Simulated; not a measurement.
Program: an electronic-structure code. Geometries: PBE0-D4/def2-TZVP. ΔE: electronic, gas phase. CBS: MP2 limit from def2 TZ/QZ plus the TZ coupled-cluster correction, frozen cores. This one scheme is used for every species. Double bonds are as drawn, so ΔE can hold a change between cis and trans. DFT in def2-TZVPP. B3LYP here is the variant with VWN-RPA as its local correlation; programs differ in this. Each species was taken in one conformer, which may not be the lowest.

Reaction (substitution at a C–S bond): `C/C(S)=C/N` + H–F → `C/C(F)=C/N` + H₂S

`C/C(S)=C/N`:

```xyz
12

C    -1.543    0.773   -0.196
C    -0.249    0.155    0.219
S     0.330    0.459    1.864
C     0.466   -0.649   -0.583
N     1.707   -1.170   -0.331
H    -1.829    0.438   -1.197
H    -2.349    0.514    0.497
H    -1.480    1.866   -0.214
H     0.942    1.641    1.654
H     0.068   -0.886   -1.567
H     1.930   -2.043   -0.777
H     2.007   -1.098    0.631
```

H–F:

```xyz
2

F    -0.365   -0.279   -0.023
H     0.365    0.279    0.023
```

`C/C(F)=C/N`:

Cartesian coordinates in Å:
```
C 0.680 -1.557 0.308
C 0.062 -0.218 0.392
F -0.307 0.129 1.656
C -0.151 0.663 -0.580
N -0.643 1.950 -0.401
H 0.940 -1.785 -0.726
H -0.004 -2.330 0.672
H 1.591 -1.612 0.912
H 0.144 0.397 -1.587
H -1.240 2.270 -1.147
H -1.073 2.093 0.501
```

H₂S:

```xyz
3

S     0.081    0.612   -0.050
H     0.832   -0.453   -0.366
H    -0.913   -0.159    0.416
```

| level | ΔE (kJ/mol) |
| --- | --- |
| r2SCAN-D4 | 28.0 |
| ωB97X-V | 25.1 |
| B3LYP | 17.2 |
| MP2/def2-TZVPP | 52.8 |
| HF/def2-QZVPP | 8.3 |
| SCS-MP2/def2-QZVPP | 43.7 |
| HF/CBS(def2) | 8.3 |
| CCSD/CBS(def2) | 35.9 |

(1) What does CCSD(T)/CBS give? (Best estimate.)

Largest T1 diagnostic among the species: 0.012.

## Answers

(1) The calculation gave: +40.9 kJ/mol. The listed levels differ from it by -12.9, -15.8, -23.7, 11.9, -32.6, 2.8, -32.6, -5.0 kJ/mol.

The D4 term adds +11.7 kJ/mol with B3LYP and +6.2 kJ/mol with PBE0; it sums over pairs of atoms, weighted by their polarisabilities, and B3LYP, whose exchange is more repulsive, gets the larger term. In def2-TZVPP, CCSD(T) changes the Hartree–Fock value by +26.1 kJ/mol (the triples alone add +5.0 kJ/mol) and MP2 changes it by +43.9 kJ/mol.

CCSD(T)/CBS has its own doubt, a few kJ/mol and more with outer-core shells, so smaller differences from it don't rank the levels.

Wall times of runs on species here (2 to 12 atoms): PBE0-D4/def2-TZVPP single point (4 runs), 0.15 to 3 s each on 2 to 4 threads; r2SCAN-D4/def2-TZVPP single point (4 runs), 0.45 to 4.8 s each on 2 to 4 threads; wB97X-V/def2-TZVPP single point (4 runs), 0.4 to 7.5 s each on 2 to 4 threads; CCSD(T)/def2-QZVPP single point (2 runs), 0.75 to 8 s each on 2 threads; MP2/def2-QZVPP single point (2 runs), 20 to 25 s each on 4 threads; CCSD(T)/def2-TZVPP single point (4 runs), 0.25 s to 2.8 min each on 2 to 4 threads. They ran on Arm Neoverse V1 or Intel Xeon Platinum 8259CL (where recorded). Some hosts were shared, and the program was a development build.
